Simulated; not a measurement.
# Molecular dynamics of C3H7FS2

The input (input.yaml):

```yaml
crystal:
  periodic: [false, false, false]
  atoms:
    - { symbol: C, position_ang: [-0.062533, -2.403347, 0.009409] }
    - { symbol: S, position_ang: [0.348734, -0.992915, -1.080942] }
    - { symbol: C, position_ang: [-0.023163, 0.350935, 0.125019] }
    - { symbol: F, position_ang: [-1.434019, 0.531226, 0.318679] }
    - { symbol: C, position_ang: [0.614517, 1.713129, -0.39419] }
    - { symbol: S, position_ang: [-0.29669, 3.1207, 0.339127] }
    - { symbol: H, position_ang: [-1.132125, -2.410873, 0.299027] }
    - { symbol: H, position_ang: [0.149208, -3.336065, -0.545074] }
    - { symbol: H, position_ang: [0.548739, -2.404319, 0.934075] }
    - { symbol: H, position_ang: [0.41688, 0.092201, 1.12951] }
    - { symbol: H, position_ang: [1.685324, 1.732907, -0.105206] }
    - { symbol: H, position_ang: [0.573467, 1.726333, -1.506807] }
    - { symbol: H, position_ang: [-1.368038, 2.245488, 0.492173] }
basis:
  gaussian: { orbitals: STO-3G }
hamiltonian:
  xc: pbe
md:
  timestep: 1.0
  n_steps: 250
  ensemble: nvt_nose_hoover
  temperature: 300.0
  initial_velocities: maxwell_boltzmann
  seed: 348658
scf:
  lower_state_search: "off"
```

Run as:

```bash
$ dft run input.yaml --threads 1 --pin off --max-ram 2048MiB --backend cpu --events-out ev --progress --plain --runs-dir out
```

It starts from a relaxed structure.

Output, in part (one step line in 3, the closing report, with atoms numbered from 0):

```
md step     0: t =     0.00 fs  T =   300.0 K  F+E_penalty+E_count = -27277.76981335 eV  E_kin = 0.426558 eV  conserved = -27277.34325535 eV  (14 SCF iters)
md step     3: t =     3.00 fs  T =   192.3 K  F+E_penalty+E_count = -27277.60846321 eV  E_kin = 0.273370 eV  conserved = -27277.33512204 eV  (18 SCF iters)
md step     6: t =     6.00 fs  T =   140.0 K  F+E_penalty+E_count = -27277.53673864 eV  E_kin = 0.199025 eV  conserved = -27277.33790298 eV  (19 SCF iters)
md step     9: t =     9.00 fs  T =   122.7 K  F+E_penalty+E_count = -27277.51120542 eV  E_kin = 0.174478 eV  conserved = -27277.33717013 eV  (19 SCF iters)
md step    12: t =    12.00 fs  T =   153.9 K  F+E_penalty+E_count = -27277.55524808 eV  E_kin = 0.218769 eV  conserved = -27277.33750205 eV  (18 SCF iters)
md step    15: t =    15.00 fs  T =   152.7 K  F+E_penalty+E_count = -27277.55473451 eV  E_kin = 0.217057 eV  conserved = -27277.33945445 eV  (19 SCF iters)
md step    18: t =    18.00 fs  T =   121.9 K  F+E_penalty+E_count = -27277.50722771 eV  E_kin = 0.173309 eV  conserved = -27277.33655477 eV  (18 SCF iters)
md step    21: t =    21.00 fs  T =   129.4 K  F+E_penalty+E_count = -27277.51950039 eV  E_kin = 0.184038 eV  conserved = -27277.33912755 eV  (18 SCF iters)
md step    24: t =    24.00 fs  T =   121.2 K  F+E_penalty+E_count = -27277.50604500 eV  E_kin = 0.172262 eV  conserved = -27277.33853074 eV  (19 SCF iters)
md step    27: t =    27.00 fs  T =   109.4 K  F+E_penalty+E_count = -27277.48522060 eV  E_kin = 0.155491 eV  conserved = -27277.33582528 eV  (18 SCF iters)
md step    30: t =    30.00 fs  T =   163.2 K  F+E_penalty+E_count = -27277.56411581 eV  E_kin = 0.232024 eV  conserved = -27277.33985401 eV  (19 SCF iters)
md step    33: t =    33.00 fs  T =   127.2 K  F+E_penalty+E_count = -27277.50660983 eV  E_kin = 0.180793 eV  conserved = -27277.33570613 eV  (19 SCF iters)
md step    36: t =    36.00 fs  T =   156.0 K  F+E_penalty+E_count = -27277.54995120 eV  E_kin = 0.221859 eV  conserved = -27277.34015441 eV  (19 SCF iters)
md step    39: t =    39.00 fs  T =   141.9 K  F+E_penalty+E_count = -27277.52320809 eV  E_kin = 0.201808 eV  conserved = -27277.33584581 eV  (19 SCF iters)
md step    42: t =    42.00 fs  T =   200.9 K  F+E_penalty+E_count = -27277.60800338 eV  E_kin = 0.285623 eV  conserved = -27277.34013648 eV  (19 SCF iters)
md step    45: t =    45.00 fs  T =   170.3 K  F+E_penalty+E_count = -27277.55730201 eV  E_kin = 0.242154 eV  conserved = -27277.33633001 eV  (19 SCF iters)
md step    48: t =    48.00 fs  T =   190.0 K  F+E_penalty+E_count = -27277.58352923 eV  E_kin = 0.270147 eV  conserved = -27277.33849678 eV  (19 SCF iters)
md step    51: t =    51.00 fs  T =   149.0 K  F+E_penalty+E_count = -27277.52033712 eV  E_kin = 0.211826 eV  conserved = -27277.33716473 eV  (18 SCF iters)
md step    54: t =    54.00 fs  T =   105.6 K  F+E_penalty+E_count = -27277.45476530 eV  E_kin = 0.150104 eV  conserved = -27277.33645400 eV  (19 SCF iters)
md step    57: t =    57.00 fs  T =   123.8 K  F+E_penalty+E_count = -27277.48002447 eV  E_kin = 0.175981 eV  conserved = -27277.33835008 eV  (19 SCF iters)
md step    60: t =    60.00 fs  T =   171.3 K  F+E_penalty+E_count = -27277.54259504 eV  E_kin = 0.243572 eV  conserved = -27277.33721801 eV  (18 SCF iters)
md step    63: t =    63.00 fs  T =   192.1 K  F+E_penalty+E_count = -27277.56920756 eV  E_kin = 0.273141 eV  conserved = -27277.33946477 eV  (19 SCF iters)
md step    66: t =    66.00 fs  T =   134.2 K  F+E_penalty+E_count = -27277.47959801 eV  E_kin = 0.190858 eV  conserved = -27277.33655166 eV  (19 SCF iters)
md step    69: t =    69.00 fs  T =   114.0 K  F+E_penalty+E_count = -27277.44646461 eV  E_kin = 0.162104 eV  conserved = -27277.33602645 eV  (19 SCF iters)
md step    72: t =    72.00 fs  T =   157.2 K  F+E_penalty+E_count = -27277.50632581 eV  E_kin = 0.223543 eV  conserved = -27277.33827924 eV  (19 SCF iters)
md step    75: t =    75.00 fs  T =   161.0 K  F+E_penalty+E_count = -27277.50276827 eV  E_kin = 0.228956 eV  conserved = -27277.33468296 eV  (18 SCF iters)
md step    78: t =    78.00 fs  T =   235.4 K  F+E_penalty+E_count = -27277.60801738 eV  E_kin = 0.334756 eV  conserved = -27277.34043423 eV  (18 SCF iters)
md step    81: t =    81.00 fs  T =   194.0 K  F+E_penalty+E_count = -27277.53662043 eV  E_kin = 0.275857 eV  conserved = -27277.33497264 eV  (18 SCF iters)
md step    84: t =    84.00 fs  T =   215.1 K  F+E_penalty+E_count = -27277.56446547 eV  E_kin = 0.305880 eV  conserved = -27277.33955249 eV  (17 SCF iters)
md step    87: t =    87.00 fs  T =   171.4 K  F+E_penalty+E_count = -27277.49170767 eV  E_kin = 0.243701 eV  conserved = -27277.33496526 eV  (19 SCF iters)
md step    90: t =    90.00 fs  T =   212.1 K  F+E_penalty+E_count = -27277.54561641 eV  E_kin = 0.301520 eV  conserved = -27277.33760088 eV  (19 SCF iters)
md step    93: t =    93.00 fs  T =   191.0 K  F+E_penalty+E_count = -27277.50856786 eV  E_kin = 0.271536 eV  conserved = -27277.33694319 eV  (19 SCF iters)
md step    96: t =    96.00 fs  T =   155.3 K  F+E_penalty+E_count = -27277.45066325 eV  E_kin = 0.220762 eV  conserved = -27277.33549156 eV  (19 SCF iters)
md step    99: t =    99.00 fs  T =   156.2 K  F+E_penalty+E_count = -27277.44901476 eV  E_kin = 0.222103 eV  conserved = -27277.33741213 eV  (19 SCF iters)
md step   102: t =   102.00 fs  T =   169.4 K  F+E_penalty+E_count = -27277.46187159 eV  E_kin = 0.240812 eV  conserved = -27277.33646945 eV  (19 SCF iters)
md step   105: t =   105.00 fs  T =   190.7 K  F+E_penalty+E_count = -27277.48709218 eV  E_kin = 0.271189 eV  conserved = -27277.33712342 eV  (19 SCF iters)
md step   108: t =   108.00 fs  T =   209.3 K  F+E_penalty+E_count = -27277.50810489 eV  E_kin = 0.297610 eV  conserved = -27277.33749363 eV  (18 SCF iters)
md step   111: t =   111.00 fs  T =   173.9 K  F+E_penalty+E_count = -27277.44880471 eV  E_kin = 0.247230 eV  conserved = -27277.33463877 eV  (19 SCF iters)
md step   114: t =   114.00 fs  T =   181.0 K  F+E_penalty+E_count = -27277.45630734 eV  E_kin = 0.257335 eV  conserved = -27277.33680783 eV  (18 SCF iters)
md step   117: t =   117.00 fs  T =   180.3 K  F+E_penalty+E_count = -27277.44673429 eV  E_kin = 0.256296 eV  conserved = -27277.33347910 eV  (19 SCF iters)
md step   120: t =   120.00 fs  T =   287.6 K  F+E_penalty+E_count = -27277.59933550 eV  E_kin = 0.408981 eV  conserved = -27277.33950154 eV  (18 SCF iters)
md step   123: t =   123.00 fs  T =   248.9 K  F+E_penalty+E_count = -27277.53200755 eV  E_kin = 0.353898 eV  conserved = -27277.33430666 eV  (18 SCF iters)
md step   126: t =   126.00 fs  T =   250.4 K  F+E_penalty+E_count = -27277.53396880 eV  E_kin = 0.356081 eV  conserved = -27277.34000718 eV  (19 SCF iters)
md step   129: t =   129.00 fs  T =   179.2 K  F+E_penalty+E_count = -27277.42199929 eV  E_kin = 0.254848 eV  conserved = -27277.33390446 eV  (19 SCF iters)
md step   132: t =   132.00 fs  T =   219.9 K  F+E_penalty+E_count = -27277.47801847 eV  E_kin = 0.312709 eV  conserved = -27277.33663573 eV  (19 SCF iters)
md step   135: t =   135.00 fs  T =   208.4 K  F+E_penalty+E_count = -27277.45546694 eV  E_kin = 0.296287 eV  conserved = -27277.33492352 eV  (18 SCF iters)
md step   138: t =   138.00 fs  T =   195.0 K  F+E_penalty+E_count = -27277.43127572 eV  E_kin = 0.277289 eV  conserved = -27277.33408935 eV  (18 SCF iters)
md step   141: t =   141.00 fs  T =   216.3 K  F+E_penalty+E_count = -27277.46178358 eV  E_kin = 0.307589 eV  conserved = -27277.33827005 eV  (18 SCF iters)
md step   144: t =   144.00 fs  T =   162.7 K  F+E_penalty+E_count = -27277.37656212 eV  E_kin = 0.231378 eV  conserved = -27277.33287717 eV  (17 SCF iters)
md step   147: t =   147.00 fs  T =   206.2 K  F+E_penalty+E_count = -27277.44077773 eV  E_kin = 0.293164 eV  conserved = -27277.33886569 eV  (19 SCF iters)
md step   150: t =   150.00 fs  T =   215.3 K  F+E_penalty+E_count = -27277.44646911 eV  E_kin = 0.306062 eV  conserved = -27277.33519161 eV  (18 SCF iters)
md step   153: t =   153.00 fs  T =   224.8 K  F+E_penalty+E_count = -27277.45596524 eV  E_kin = 0.319581 eV  conserved = -27277.33564367 eV  (18 SCF iters)
md step   156: t =   156.00 fs  T =   208.0 K  F+E_penalty+E_count = -27277.42901307 eV  E_kin = 0.295677 eV  conserved = -27277.33597500 eV  (19 SCF iters)
md step   159: t =   159.00 fs  T =   181.8 K  F+E_penalty+E_count = -27277.38323617 eV  E_kin = 0.258471 eV  conserved = -27277.33112892 eV  (18 SCF iters)
md step   162: t =   162.00 fs  T =   300.9 K  F+E_penalty+E_count = -27277.55863816 eV  E_kin = 0.427899 eV  conserved = -27277.34097946 eV  (19 SCF iters)
md step   165: t =   165.00 fs  T =   232.0 K  F+E_penalty+E_count = -27277.44662369 eV  E_kin = 0.329866 eV  conserved = -27277.33153351 eV  (18 SCF iters)
md step   168: t =   168.00 fs  T =   255.1 K  F+E_penalty+E_count = -27277.48307527 eV  E_kin = 0.362717 eV  conserved = -27277.33906320 eV  (19 SCF iters)
md step   171: t =   171.00 fs  T =   176.4 K  F+E_penalty+E_count = -27277.36156422 eV  E_kin = 0.250849 eV  conserved = -27277.33262669 eV  (19 SCF iters)
md step   174: t =   174.00 fs  T =   196.1 K  F+E_penalty+E_count = -27277.38902399 eV  E_kin = 0.278793 eV  conserved = -27277.33532236 eV  (19 SCF iters)
md step   177: t =   177.00 fs  T =   196.7 K  F+E_penalty+E_count = -27277.38611835 eV  E_kin = 0.279636 eV  conserved = -27277.33450738 eV  (19 SCF iters)
md step   180: t =   180.00 fs  T =   218.1 K  F+E_penalty+E_count = -27277.41263417 eV  E_kin = 0.310158 eV  conserved = -27277.33406415 eV  (19 SCF iters)
md step   183: t =   183.00 fs  T =   228.1 K  F+E_penalty+E_count = -27277.42683106 eV  E_kin = 0.324386 eV  conserved = -27277.33767119 eV  (19 SCF iters)
md step   186: t =   186.00 fs  T =   162.3 K  F+E_penalty+E_count = -27277.32603975 eV  E_kin = 0.230820 eV  conserved = -27277.33356808 eV  (19 SCF iters)
md step   189: t =   189.00 fs  T =   180.5 K  F+E_penalty+E_count = -27277.35204218 eV  E_kin = 0.256714 eV  conserved = -27277.33655121 eV  (19 SCF iters)
md step   192: t =   192.00 fs  T =   218.3 K  F+E_penalty+E_count = -27277.40209937 eV  E_kin = 0.310457 eV  conserved = -27277.33607945 eV  (19 SCF iters)
md step   195: t =   195.00 fs  T =   196.7 K  F+E_penalty+E_count = -27277.36385859 eV  E_kin = 0.279645 eV  conserved = -27277.33264846 eV  (19 SCF iters)
md step   198: t =   198.00 fs  T =   217.0 K  F+E_penalty+E_count = -27277.39220470 eV  E_kin = 0.308476 eV  conserved = -27277.33559686 eV  (19 SCF iters)
md step   201: t =   201.00 fs  T =   201.4 K  F+E_penalty+E_count = -27277.36246145 eV  E_kin = 0.286335 eV  conserved = -27277.33196320 eV  (18 SCF iters)
md step   204: t =   204.00 fs  T =   273.3 K  F+E_penalty+E_count = -27277.46885565 eV  E_kin = 0.388644 eV  conserved = -27277.34027693 eV  (18 SCF iters)
md step   207: t =   207.00 fs  T =   156.6 K  F+E_penalty+E_count = -27277.28814402 eV  E_kin = 0.222634 eV  conserved = -27277.32948499 eV  (19 SCF iters)
md step   210: t =   210.00 fs  T =   246.1 K  F+E_penalty+E_count = -27277.42095959 eV  E_kin = 0.349958 eV  conserved = -27277.33869539 eV  (19 SCF iters)
md step   213: t =   213.00 fs  T =   239.3 K  F+E_penalty+E_count = -27277.39969708 eV  E_kin = 0.340234 eV  conserved = -27277.33149370 eV  (18 SCF iters)
md step   216: t =   216.00 fs  T =   277.2 K  F+E_penalty+E_count = -27277.45329144 eV  E_kin = 0.394072 eV  conserved = -27277.33666222 eV  (19 SCF iters)
md step   219: t =   219.00 fs  T =   205.9 K  F+E_penalty+E_count = -27277.34401917 eV  E_kin = 0.292809 eV  conserved = -27277.33266275 eV  (19 SCF iters)
md step   222: t =   222.00 fs  T =   222.6 K  F+E_penalty+E_count = -27277.36350033 eV  E_kin = 0.316562 eV  conserved = -27277.33285245 eV  (19 SCF iters)
md step   225: t =   225.00 fs  T =   300.3 K  F+E_penalty+E_count = -27277.47508298 eV  E_kin = 0.426995 eV  conserved = -27277.33864488 eV  (19 SCF iters)
md step   228: t =   228.00 fs  T =   261.0 K  F+E_penalty+E_count = -27277.40754455 eV  E_kin = 0.371088 eV  conserved = -27277.33254429 eV  (19 SCF iters)
md step   231: t =   231.00 fs  T =   266.3 K  F+E_penalty+E_count = -27277.41461249 eV  E_kin = 0.378710 eV  conserved = -27277.33685189 eV  (19 SCF iters)
md step   234: t =   234.00 fs  T =   212.6 K  F+E_penalty+E_count = -27277.32819943 eV  E_kin = 0.302218 eV  conserved = -27277.33136865 eV  (17 SCF iters)
md step   237: t =   237.00 fs  T =   248.1 K  F+E_penalty+E_count = -27277.37531058 eV  E_kin = 0.352783 eV  conserved = -27277.33244847 eV  (19 SCF iters)
md step   240: t =   240.00 fs  T =   318.2 K  F+E_penalty+E_count = -27277.47239009 eV  E_kin = 0.452472 eV  conserved = -27277.33517136 eV  (18 SCF iters)
md step   243: t =   243.00 fs  T =   319.9 K  F+E_penalty+E_count = -27277.46824701 eV  E_kin = 0.454835 eV  conserved = -27277.33481190 eV  (19 SCF iters)
md step   246: t =   246.00 fs  T =   278.2 K  F+E_penalty+E_count = -27277.40554807 eV  E_kin = 0.395534 eV  conserved = -27277.33687364 eV  (19 SCF iters)
md step   249: t =   249.00 fs  T =   196.1 K  F+E_penalty+E_count = -27277.27923429 eV  E_kin = 0.278824 eV  conserved = -27277.33137322 eV  (19 SCF iters)
md step   250: t =   250.00 fs  T =   214.5 K  F+E_penalty+E_count = -27277.30560781 eV  E_kin = 0.304920 eV  conserved = -27277.33291921 eV  (19 SCF iters)
Total energy: -27277.30563271 eV, -1002.4224927803 hartree
Atom 0 at     0.043478    -2.418696     0.075451 Å, force    -1.346600     0.531574     0.612663 eV/Å
Atom 1 at     0.382894    -1.008509    -1.043182 Å, force     0.678053    -1.089281    -0.772898 eV/Å
Atom 2 at    -0.111853     0.340089     0.043695 Å, force    -0.582801    -0.004206     2.947636 eV/Å
Atom 3 at    -1.544823     0.459066     0.184860 Å, force     0.797731    -0.211910     0.236542 eV/Å
Atom 4 at     0.426804     1.661581    -0.533827 Å, force    -0.366702     1.829033    -0.533837 eV/Å
Atom 5 at    -0.183031     3.197348     0.436626 Å, force     0.570686    -1.121323    -0.285886 eV/Å
Atom 6 at    -1.043782    -2.419601     0.310653 Å, force    -0.015876    -0.048536    -0.075297 eV/Å
Atom 7 at     0.217368    -3.364573    -0.457612 Å, force     0.549493    -0.142038     0.067731 eV/Å
Atom 8 at     0.522715    -2.369669     1.084841 Å, force     0.471100    -0.134129    -0.638255 eV/Å
Atom 9 at     0.396248     0.188066     1.122994 Å, force    -1.129998     0.153096    -1.693238 eV/Å
Atom 10 at     1.547595     1.570973    -0.610622 Å, force    -0.616528     0.602278     0.219728 eV/Å
Atom 11 at     0.007766     1.789657    -1.571965 Å, force     0.465825    -0.227354     0.329175 eV/Å
Atom 12 at    -1.357188     2.595375     0.885580 Å, force     0.525617    -0.137203    -0.414064 eV/Å
Dipole moment:     0.025453    -0.252336     0.095025 e Å
```

All steps were run. The conserved energy stayed within 1.1 meV per atom of its start (net change 0.8 meV per atom), so the integration is sound. The mean temperature of the second half is 25 % below the set value. A run of 0.25 ps of so small a system gives no equilibrium averages. Limits of this set-up: minimal basis.

The same pairs are bonded in the first frame and the last. Pairs count as bonded within 1.25 times the sum of covalent radii (0.12 Å more for H–H).

Last frame:

```xyz
13
Properties=species:S:1:pos:R:3
C 0.043 -2.419 0.075
S 0.383 -1.008 -1.043
C -0.112 0.340 0.044
F -1.545 0.459 0.185
C 0.427 1.662 -0.534
S -0.183 3.197 0.437
H -1.044 -2.420 0.311
H 0.217 -3.365 -0.458
H 0.523 -2.370 1.085
H 0.396 0.188 1.123
H 1.548 1.571 -0.611
H 0.008 1.790 -1.572
H -1.357 2.595 0.886
```

Time of the run: 8.1 min on 1 CPU thread of a shared host.
